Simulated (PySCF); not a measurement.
An unknown is described by computed data only.

Formula: C3H3N3.

| Item | Value |
| --- | --- |
| Rotational structure | rotational constants A, B, C: 6.575, 6.575, 3.287 GHz [GFN2-xTB] |
| Polarisability | 49.3 au [CAM-B3LYP/def2-SVPD] |
| Triplet | lowest triplet excitation (Tamm–Dancoff): 4.22 eV [TDA CAM-B3LYP/def2-SVPD] |
| 1H NMR | chemical shifts (computed TMS as zero) by class: 9.46 (3 H) ppm [GIAO PBE0/pcSseg-1] |
| UV, first state | lowest singlet excitation: 4.75 eV (261 nm, f = 0.000) [TDDFT CAM-B3LYP/def2-SVPD] |
| XPS | C1s 293.3 (×3), N1s 405.7 (×3) eV [ΔSCF SCAN, pcX-2 on the ionised atom, pcseg-1 elsewhere, spin-free X2C] |
| UV, strongest line | among the 8 lowest singlet transitions: S4 at 4.87 eV (254 nm, f = 0.015) [TDDFT CAM-B3LYP/def2-SVPD] |
| 13C NMR | chemical shifts (computed TMS as zero) by class: 172.9 (3 C) ppm [GIAO PBE0/pcSseg-1] |
| Dipole | 0.00 D [CAM-B3LYP/def2-SVPD] |

Gas-phase values; electronic properties from PySCF, density fitting. Levels stand in brackets. Geometry: GFN2-xTB; no solvent, vibrations or thermal averaging. NMR values are class means; diastereotopic atoms form classes of their own.

**Question.** Give a SMILES that accounts for the data.

**Answer.** Numbering: `[cH:1]1[n:2][cH:3][n:4][cH:5][n:6]1`. Its formula, C3H3N3, gives 4 degrees of unsaturation: 1 ring and 3 π bonds in the structure found (Kekulé form). 3 carbons fall into 1 class: aromatic CH next to a ring nitrogen [C1/C3/C5] (172.9 ppm, 3 C). All hydrogens form one class (9.46 ppm): aromatic hydrogen. The core levels belong to: C1s 293.3 eV, aromatic CH next to a ring nitrogen [C1/C3/C5]; N1s 405.7 eV, pyridine-type nitrogen [N2/N4/N6]. The hole state at 293.3 eV has ⟨S²⟩ = 0.82 against 0.75, so that value is less sure. The vanishing dipole is forced by symmetry. The optimised geometry has point group D3h and is an oblate symmetric top. Structure: 1,3,5-triazine, `c1ncncn1`. Computed isomers that give other values at the same levels: `c1cnncn1` (core binding energies: C1s 292.3, C1s 292.7, C1s 292.9, N1s 406.0, N1s 406.2, N1s 406.5 eV); `c1cnnnc1` (13C chemical shifts (computed TMS as zero) by class: 153.7 (2 C), 123.2 (1 C) ppm). The assignments are read from this structure; whether some other isomer fits the data as well wasn't checked.

Cost: 5 timed runs behind this (inputs of 9 atoms) took 7.5 to 26 s of wall time each (median 13 s), on one thread of Arm Neoverse V1 (where recorded). Of these: PBE0/pcSseg-1 NMR shielding (2 runs), 7.5 to 8 s each; TDDFT CAM-B3LYP/def2-SVPD, 15 s. Each time covers all that its run computed. Some hosts were shared with other jobs, which can slow a run.
